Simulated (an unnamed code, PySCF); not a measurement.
This unnamed-code input computes a SVWN5/def2-TZVPD energy of bent HNC in its triplet state (the ground state is the linear singlet):

Unnamed-code input:
```yaml
crystal:
  periodic: [false, false, false]
  atoms:
    - {symbol: C, position_ang: [0.69119723, -0.01856736, -0.29104200]}
    - {symbol: N, position_ang: [-0.41966590, 0.06230728, 0.28767439]}
    - {symbol: H, position_ang: [-1.20952209, -0.32474676, -0.26746878]}
basis:
  gaussian:
    orbitals: def2-TZVPD
hamiltonian:
  xc: {name: SVWN5}
magnetization: {spin_polarized: true, initial_magnetization: 2}
output: {forces: true}
```

Question: Write the same calculation for PySCF and say what it gives.

Answer: 
```python
from pyscf import gto, scf, dft

mol = gto.M(
    atom='''
    C     0.69119723   -0.01856736   -0.29104200
    N    -0.41966590    0.06230728    0.28767439
    H    -1.20952209   -0.32474676   -0.26746878
    ''',
    basis='def2-tzvpd',
    charge=0,
    spin=2,
    verbose=4,
)

mf = dft.UKS(mol, xc='svwn').density_fit(auxbasis='def2-universal-jkfit')
mf.grids.level = 3
mf.conv_tol = 1e-9
mf.max_cycle = 100
mf.max_memory = 1500
mf.kernel()
if not mf.converged:
    mf = mf.newton()
    mf.kernel(mf.make_rdm1())
for _ in range(2):
    mo, _, stable, _ = mf.stability(return_status=True)
    if stable:
        break
    mf.kernel(mf.make_rdm1(mo, mf.mo_occ))
mf.analyze()
```
It gives -92.46130 Eh, and the unnamed code -92.46127 Eh, a difference of 0.03 mEh, from the treatment of integrals and grids.
